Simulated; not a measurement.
# Molecular dynamics of C2H7N

Input file:

```yaml
crystal:
  periodic: [false, false, false]
  atoms:
    - { symbol: "N", position_ang: [-1.211324, 0.014162, -0.049405] }
    - { symbol: C, position_ang: [0.295591, -0.553387, 0.159393] }
    - { symbol: H, position_ang: [0.356409, -1.401923, -0.539699] }
    - { symbol: H, position_ang: [0.287301, -0.935118, 1.192162] }
    - { symbol: C, position_ang: [1.09872, 0.63903, -0.126701] }
    - { symbol: H, position_ang: [1.655898, 1.043289, 0.726984] }
    - { symbol: H, position_ang: [1.715227, 0.583359, -1.031913] }
    - { symbol: H, position_ang: [-0.651236, 0.971759, -0.270002] }
    - { symbol: H, position_ang: [-1.730933, -0.380871, -0.841975] }
    - { symbol: H, position_ang: [-1.815852, 0.019798, 0.781155] }
basis:
  gaussian: { orbitals: def2-SVP }
hamiltonian:
  xc: r2scanh
  dispersion: d4
md:
  timestep: 0.5
  n_steps: 200
  ensemble: nve
  temperature: 300.0
  initial_velocities: maxwell_boltzmann
  seed: 4203
```

Command:

```bash
$ dft run input.yaml --threads 2 --pin off --max-ram 3072MiB --backend cpu --events-out ev --progress --plain --runs-dir out
```

It starts at the highest image of a converged band. Of that band: Neighbouring images differ by up to 2.3 eV, so the band resolves the path poorly. A vibrational analysis at the climbing image gives one clearly imaginary mode, 1022i cm⁻¹: a first-order saddle point.

Output, in part (step lines, the closing report, with atoms numbered from 0):

```
md step     0: t =     0.00 fs  T =   300.0 K  F+E_penalty+E_count = -3669.82673842 eV  E_kin = 0.310224 eV  conserved = -3669.51651442 eV  (25 SCF iters)
md step     1: t =     0.50 fs  T =   290.2 K  F+E_penalty+E_count = -3669.81645760 eV  E_kin = 0.300072 eV  conserved = -3669.51638571 eV  (25 SCF iters)
md step     2: t =     1.00 fs  T =   263.6 K  F+E_penalty+E_count = -3669.78852672 eV  E_kin = 0.272607 eV  conserved = -3669.51591932 eV  (26 SCF iters)
md step     3: t =     1.50 fs  T =   227.4 K  F+E_penalty+E_count = -3669.75038743 eV  E_kin = 0.235122 eV  conserved = -3669.51526524 eV  (26 SCF iters)
md step     4: t =     2.00 fs  T =   191.1 K  F+E_penalty+E_count = -3669.71226619 eV  E_kin = 0.197578 eV  conserved = -3669.51468857 eV  (26 SCF iters)
md step     5: t =     2.50 fs  T =   163.1 K  F+E_penalty+E_count = -3669.68311140 eV  E_kin = 0.168675 eV  conserved = -3669.51443649 eV  (24 SCF iters)
md step     6: t =     3.00 fs  T =   147.3 K  F+E_penalty+E_count = -3669.66686341 eV  E_kin = 0.152276 eV  conserved = -3669.51458741 eV  (26 SCF iters)
md step     7: t =     3.50 fs  T =   141.4 K  F+E_penalty+E_count = -3669.66126165 eV  E_kin = 0.146256 eV  conserved = -3669.51500581 eV  (26 SCF iters)
[... lines left out ...]
Total energy: -3671.60736144 eV, -134.9290818281 hartree
Atom 0 at    -3.733674     0.216372    -0.273094 Å, force    -0.251857    -1.042730     0.103759 eV/Å
Atom 1 at     2.085116    -0.748838     0.251418 Å, force     0.631115     0.141169    -0.742913 eV/Å
Atom 2 at     2.083758    -1.496314    -0.562669 Å, force    -0.364295     0.331359     0.266858 eV/Å
Atom 3 at     1.982771    -1.116214     1.261778 Å, force    -0.392536    -0.180318     0.400385 eV/Å
Atom 4 at     2.441415     0.518673     0.030127 Å, force     1.507952     0.047354     0.903040 eV/Å
Atom 5 at     2.773918     1.191107     0.847228 Å, force    -0.866701    -0.272767     0.011643 eV/Å
Atom 6 at     2.861997     0.885597    -0.896628 Å, force    -0.513014    -0.063675    -0.837907 eV/Å
Atom 7 at    -3.860601     0.981049    -0.904807 Å, force    -0.231535     0.554089    -0.714838 eV/Å
Atom 8 at    -4.640055    -0.256835    -0.202512 Å, force     0.192642     0.117754    -0.280322 eV/Å
Atom 9 at    -3.657332     0.665086     0.617407 Å, force     0.288228     0.367765     0.890294 eV/Å
Dipole moment:    -0.209256     0.194922     0.104451 e Å
```

The steps, from the saved trajectory:

| time (fs) | T (K) | potential energy less start (eV) | conserved less start (meV/atom) |
| --- | --- | --- | --- |
| 0.0 | 300 | 0.000 | 0.00 |
| 3.0 | 147 | 0.160 | 0.19 |
| 6.0 | 88 | 0.220 | 0.15 |
| 9.0 | 122 | 0.186 | 0.14 |
| 12.0 | 176 | 0.130 | 0.13 |
| 15.0 | 170 | 0.135 | 0.09 |
| 18.0 | 132 | 0.176 | 0.20 |
| 21.0 | 286 | 0.015 | 0.08 |
| 24.0 | 324 | -0.023 | 0.18 |
| 27.0 | 455 | -0.159 | 0.12 |
| 30.0 | 691 | -0.402 | 0.17 |
| 33.0 | 1063 | -0.788 | 0.10 |
| 36.0 | 1388 | -1.124 | 0.06 |
| 39.0 | 1583 | -1.325 | 0.16 |
| 42.0 | 1781 | -1.531 | 0.01 |
| 45.0 | 1767 | -1.515 | 0.19 |
| 48.0 | 1918 | -1.672 | 0.12 |
| 51.0 | 2070 | -1.830 | 0.08 |
| 54.0 | 2117 | -1.878 | 0.12 |
| 57.0 | 2115 | -1.876 | 0.10 |
| 60.0 | 2060 | -1.819 | 0.12 |
| 63.0 | 2015 | -1.773 | 0.10 |
| 66.0 | 1981 | -1.736 | 0.20 |
| 69.0 | 2119 | -1.880 | 0.06 |
| 72.0 | 2132 | -1.893 | 0.13 |
| 75.0 | 2086 | -1.846 | 0.12 |
| 78.0 | 2027 | -1.785 | 0.08 |
| 81.0 | 1954 | -1.709 | 0.20 |
| 84.0 | 2056 | -1.815 | 0.09 |
| 87.0 | 2130 | -1.891 | 0.12 |
| 90.0 | 2126 | -1.887 | 0.13 |
| 93.0 | 2043 | -1.802 | 0.11 |
| 96.0 | 1974 | -1.730 | 0.15 |
| 99.0 | 2002 | -1.759 | 0.13 |

All steps were run. The conserved energy stayed within 0.21 meV per atom of its start (net change 0.12 meV per atom), so the integration is sound. The kinetic energy rose, since the run started high on the potential surface and went downhill. It ends in pieces (C2H4 + H3N), so much of that is their flight and rotation, not heat. A run of 0.1 ps of so small a system gives no equilibrium averages. The orbitals stay closed-shell, which can raise the energy where a bond breaks towards radicals; this wasn't checked here.

Between its relaxed ends the band would form N1–H8 and break N1–C2, C5–H8. These pairs go: N1–H8 1.13 → 1.00 Å, N1–C2 1.62 → 5.92 Å, C5–H8 1.79 → 6.39 Å. In the last frame they stand as after the step (other bonds may differ from the relaxed reactants and products). It ends as C2H4 + H3N. Pairs count as bonded within 1.25 times the sum of covalent radii (0.12 Å more for H–H).

Last frame:

```xyz
10
Properties=species:S:1:pos:R:3
N -3.734 0.216 -0.273
C 2.085 -0.749 0.251
H 2.084 -1.496 -0.563
H 1.983 -1.116 1.262
C 2.441 0.519 0.030
H 2.774 1.191 0.847
H 2.862 0.886 -0.897
H -3.861 0.981 -0.905
H -4.640 -0.257 -0.203
H -3.657 0.665 0.617
```

Time of the run: 2.6 min on 2 threads of Intel(R) Xeon(R) 6975P-C (Granite Rapids), with other jobs on the host, peak memory 0.17 GiB.
